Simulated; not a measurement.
Species: CH4, charge 1, doublet. CH4+ (parent SMILES C, doublet).
B3LYP-D3(BJ)/def2-TZVP geometry from the program, of D2d symmetry with four equal C–H bonds (the cation's known ground-state structure is C2v, with two long and two short bonds):
```
C
H 1 1.1207
H 1 1.1207 2 140.95
H 1 1.1207 2 96.41 3 108.48
H 1 1.1207 2 96.41 4 143.04
```
Charge +1, spin multiplicity 2.

Total energies in aug-cc-pVDZ, 7 correlated electrons, 1 frozen orbitals. Open shells are spin-unrestricted; no spin-orbit coupling. Correlated methods leave the cores frozen. No relativity. The spin of CH4+ (parent SMILES C, doublet) was assumed, and the state is the lowest solution found for it.

| method | program | energy (Eh) | minus CCSDTQ (mEh) |
|---|---|---|---|
| HF | unnamed code | -39.76216 | 166.48 |
| MP2 | unnamed code | -39.90025 | 28.39 |
| CCSD | unnamed code | -39.92416 | 4.48 |
| CCSD(T) | unnamed code | -39.92790 | 0.74 |
| CCSDT(Q) | unnamed code | -39.92862 | 0.01 |
| CCSDTQ | unnamed code | -39.92863 | 0.00 |

Rough core times of the program's runs on a shared machine: CCSD(T) under 20 s, CCSDT(Q) 60 s, CCSDTQ 20 min.
